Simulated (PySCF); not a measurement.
The aim was a calculation of hydrogen fluoride, triplet, at the geometry of the source list (a higher spin typed on purpose: for a closed-shell molecule this is an excited state) with MP2/def2-SVP run with PySCF.

PySCF was given this input:
```python
from pyscf import gto, scf, mp

mol = gto.Mole()
mol.atom = '''
F     0.46630000    0.00000000    0.00000000
F     0.46630000    0.00000000    0.00000000
H    -0.46630000    0.00000000    0.00000000
'''
mol.basis = 'def2-svp'
mol.charge = 0
mol.spin = 2
mol.verbose = 4
mol.build()

mf = scf.UHF(mol)
mf.kernel()

pt = mp.MP2(mf)
pt.kernel()
print('E(MP2) = %.10f' % pt.e_tot)
```

Output, abridged:

```
Traceback (most recent call last):
  File "input.py", line 13, in <module>
  File "site-packages/pyscf/gto/mole.py", line 2604, in build
  File "site-packages/pyscf/gto/mole.py", line 2392, in nelec
RuntimeError: Electron number 19 and spin 2 are not consistent
Note mol.spin = 2S = Nalpha - Nbeta, not 2S+1
```

Question: What went wrong, and how is it mended?

Answer: The line of atom 1 was pasted twice. The program stops before any SCF cycle: `RuntimeError: Electron number 19 and spin 2 are not consistent`. Mend: delete the second copy.
```diff
 mol.atom = '''
-F     0.46630000    0.00000000    0.00000000
-F     0.46630000    0.00000000    0.00000000
-H    -0.46630000    0.00000000    0.00000000
+    F     0.466300    0.000000    0.000000
+    H    -0.466300    0.000000    0.000000
 '''
```
The mended run converges to -99.75457 Eh.
